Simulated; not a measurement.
`C#COC=C` and `C#COC=N` differ in one atom or group.

PBE0-D4/def2-TZVP geometries, multiplicity 1. Each molecule was computed in one conformer, which needn't be the lowest.

| property | `C#COC=C` |
| --- | --- |
| HOMO–LUMO gap (PBE/def2-TZVPP) / eV | 4.87 |
| HOMO–LUMO gap (B3LYP/def2-TZVPP) / eV | 6.60 |
| HOMO energy (B3LYP/def2-TZVPP) / eV | -6.87 |
| LUMO energy (PBE0/def2-TZVPP) / eV | -0.01 |
| LUMO energy (PBE/def2-TZVPP) / eV | -1.03 |
| HOMO–LUMO gap (ωB97M-V/def2-TZVPP) / eV | 11.41 |

Give the same properties after the change, and the shifts. (Best estimate.)

Computed: 
```json
{"property": "HOMO–LUMO gap (PBE/def2-TZVPP) / eV", "`C#COC=N`": "5.05", "shift": "0.18"}
{"property": "HOMO–LUMO gap (B3LYP/def2-TZVPP) / eV", "`C#COC=N`": "6.89", "shift": "0.29"}
{"property": "HOMO energy (B3LYP/def2-TZVPP) / eV", "`C#COC=N`": "-7.58", "shift": "-0.71"}
{"property": "LUMO energy (PBE0/def2-TZVPP) / eV", "`C#COC=N`": "-0.40", "shift": "-0.39"}
{"property": "LUMO energy (PBE/def2-TZVPP) / eV", "`C#COC=N`": "-1.51", "shift": "-0.48"}
{"property": "HOMO–LUMO gap (ωB97M-V/def2-TZVPP) / eV", "`C#COC=N`": "11.90", "shift": "0.49"}
```

With PBE0 the HOMO falls by 0.72 eV and the LUMO falls by 0.39 eV, so the gap widens by about 0.33 eV. PBE moves the HOMO by -0.65 eV and ωB97M-V by -0.74 eV.

B3LYP here is the variant with VWN-RPA as its local correlation; programs differ in this.

Positive LUMOs are unbound, so they and the gaps depend on the basis.

Wall times of runs on species here (8 to 9 atoms): PBE0-D4/def2-TZVPP single point (2 runs), 2.7 to 2.9 s each; B97M-V/def2-TZVPP single point, 9 s; wB97M-V/def2-TZVPP single point (2 runs), 10 to 11 s each; PBE0-D4/def2-TZVP relaxation (2 runs), 26 to 36 s each; PBE0-D4/def2-TZVP vibrational analysis, 1.8 min. They ran on 2 threads of Arm Neoverse V1 (where recorded). Some hosts were shared with other jobs. The program was a development build.
